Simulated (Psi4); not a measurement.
# BCl (SMILES [B]Cl): TPSS/cc-pVQZ-F12 (density fitting, sweep point 3)

What is the vertical ionisation energy of BCl at TPSS/cc-pVQZ-F12 (density fitting, sweep point 3)? 

The calculation is run with Psi4 1.11.

### Step 1. The structure to begin with

BCl: 2 atoms, total charge 0, spin state singlet. SMILES: `[B]Cl`. Geometry: relaxed at PBE0-D4/def2-TZVP.

Bond lengths: B1–Cl2 1.718 Å.

### Step 2. A single-point energy at TPSS/cc-pVQZ-F12 (density fitting, sweep point 3)

File input.in:

```
memory 1600 MB

molecule {
  0 1
  B      0.00000000     0.00000000    -0.13163832
  Cl     0.00000000     0.00000000     3.11462770
  units au
  symmetry c1
}

set reference rks
set puream true
set scf_type df
set dft_radial_points 99
set dft_spherical_points 590

energy("tpss/cc-pVQZ-F12")
```

Started as:

```
$ psi4 -i input.in -o input.out -n 1
```

input.out:

```text
[...]
  Running in c1 symmetry.
[...]
  Nuclear repulsion =   26.183929313346905
[...]
  Multiplicity = 1
[...]
  Nalpha       = 11
  Nbeta        = 11
[...]
    Number of basis functions: 183
[...]
   @DF-RKS iter   1:  -484.97270874800870   -1.89462e-01   2.18043e-03 ADIIS/DIIS
[...]
   @DF-RKS iter   7:  -485.04427227435548   -3.53229e-07   3.41731e-07 DIIS
[...]
    Orbital Energies [Eh]
    ---------------------
    Doubly Occupied:
       1A   -101.035910     2A     -9.295047     3A     -7.069196
       4A     -7.066695     5A     -7.066695     6A     -6.696053
       7A     -0.830047     8A     -0.473026     9A     -0.359568
      10A     -0.359568    11A     -0.236492
[...]
  @DF-RKS Final Energy:  -485.04427227435548
   => Energetics <=
    Nuclear Repulsion Energy =             26.1839293133469049
    One-Electron Energy =                -719.5194625649106683
    Two-Electron Energy =                 240.5250714275307189
    DFT Exchange-Correlation Energy =     -32.2338104503224514
    Empirical Dispersion Energy =           0.0000000000000000
    VV10 Nonlocal Energy =                  0.0000000000000000
    Total Energy =                       -485.0442722743554782
[...]
 Multipole Moments:
 ------------------------------------------------------------------------------------
     Multipole            Electronic (a.u.)      Nuclear  (a.u.)        Total (a.u.)
 ------------------------------------------------------------------------------------
 L = 1.  Multiply by 2.5417464519 to convert [e a0] to [Debye]
 Dipole X            :          0.0000000            0.0000000            0.0000000
 Dipole Y            :          0.0000000            0.0000000            0.0000000
 Dipole Z            :         -0.2146770            0.8694190            0.6547420
 Magnitude           :                                                    0.6547420
[...]
```

Run time: 26 s. Hardware: 1 thread of Intel Xeon at 2.70GHz, shared host; peak memory 1.2 GiB.

### Step 3. The doublet cation at the same level

File bcl.inp:

```
memory 1600 mb

molecule m {
  1 2
  B      0.00000000     0.00000000    -0.13163832
  Cl     0.00000000     0.00000000     3.11462770
  units au
  symmetry c1
}

set basis cc-pVQZ-F12
set reference uks
set puream true
set scf_type df
set dft_radial_points 99
set dft_spherical_points 590
set maxiter 100

energy('tpss')
```

Started as:

```
$ psi4 -n 1 bcl.inp bcl.out
```

bcl.out:

```text
[...]
  Running in c1 symmetry.
[...]
  Nuclear repulsion =   26.183929313346905
[...]
  Multiplicity = 2
[...]
  Nalpha       = 11
  Nbeta        = 10
[...]
    Number of basis functions: 183
[...]
   @DF-UKS iter   1:  -484.65958232315847    1.23664e-01   1.53794e-03 ADIIS/DIIS
[...]
   @DF-UKS iter   8:  -484.68094249823844   -6.47472e-08   2.58436e-07 DIIS
[...]
   @S^2 Observed:                7.586670416E-01
[...]
    Orbital Energies [Eh]
    ---------------------
    Alpha Occupied:
       1A   -101.338453     2A     -9.591691     3A     -7.369799
       4A     -7.362337     5A     -7.362337     6A     -7.088926
       7A     -1.110078     8A     -0.763723     9A     -0.627742
      10A     -0.627742    11A     -0.604056
    Alpha Virtual:
      12A     -0.419023    13A     -0.419023    14A     -0.224887
      15A     -0.173421    16A     -0.119902    17A     -0.119902
      18A     -0.117839    19A     -0.093150    20A     -0.063250
      21A     -0.063250    22A     -0.049861    23A     -0.049860
      24A     -0.033573    25A     -0.025875    26A     -0.025875
[...]
  @DF-UKS Final Energy:  -484.68094249823844
   => Energetics <=
    Nuclear Repulsion Energy =             26.1839293133469049
    One-Electron Energy =                -712.9200011059037934
    Two-Electron Energy =                 234.0025385448842599
    DFT Exchange-Correlation Energy =     -31.9474092505657659
    Empirical Dispersion Energy =           0.0000000000000000
    VV10 Nonlocal Energy =                  0.0000000000000000
    Total Energy =                       -484.6809424982384371
[...]
 Multipole Moments:
 ------------------------------------------------------------------------------------
     Multipole            Electronic (a.u.)      Nuclear  (a.u.)        Total (a.u.)
 ------------------------------------------------------------------------------------
 L = 1.  Multiply by 2.5417464519 to convert [e a0] to [Debye]
 Dipole X            :         -0.0000000            0.0000000           -0.0000000
 Dipole Y            :         -0.0000000            0.0000000           -0.0000000
 Dipole Z            :         -2.1259970            0.8694190           -1.2565780
 Magnitude           :                                                    1.2565780
[...]
```

Wall time 42 s (1 thread of Intel Xeon at 2.70GHz, shared host); peak memory 1.2 GiB.

### Step 4. What came out

Level: TPSS/cc-pVQZ-F12 (density fitting, sweep point 3).

| quantity | value |
| --- | --- |
| singlet BCl: total energy | -485.04427 Eh |
| singlet BCl: dipole moment | 1.66 D |
| singlet BCl: HOMO energy | -6.44 eV |
| singlet BCl: LUMO energy | -2.79 eV |
| singlet BCl: HOMO–LUMO gap | 3.64 eV |
| doublet cation: total energy | -484.68094 Eh |
| doublet cation: HOMO energy (highest over α and β) | -16.44 eV |
| doublet cation: LUMO energy (lowest over α and β) | -13.73 eV |
| doublet cation: ⟨S²⟩ | 0.759 |
| vertical ionisation energy (to the doublet cation) | 9.887 eV |

The vertical ionisation energy comes to 9.89 eV (954 kJ/mol). −ε(HOMO) before ionisation, 6.44 eV, is 3.45 eV below this ionisation energy.
